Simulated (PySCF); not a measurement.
Homolysis of single bonds, series ethynyl-X. Isolated molecules, 0 K electronic values unless said otherwise. One relaxed conformer stands for each flexible species; it need not be the lowest. Strings in code marks are SMILES.

The numbers are results of PySCF with PBE-D3(BJ)/def2-TZVP, not measurements. 

```csv
species,dipole moment (D)
whole molecule (`C(OC)#C`),2.01
radical fragment (`[NH2]`),1.90
whole molecule (`C(=O)C#C`),2.88
radical fragment (`C#C[C]=O`),1.47
whole molecule (`C#C[SiH3]`),0.40
radical fragment (`[SH]`),0.87
```
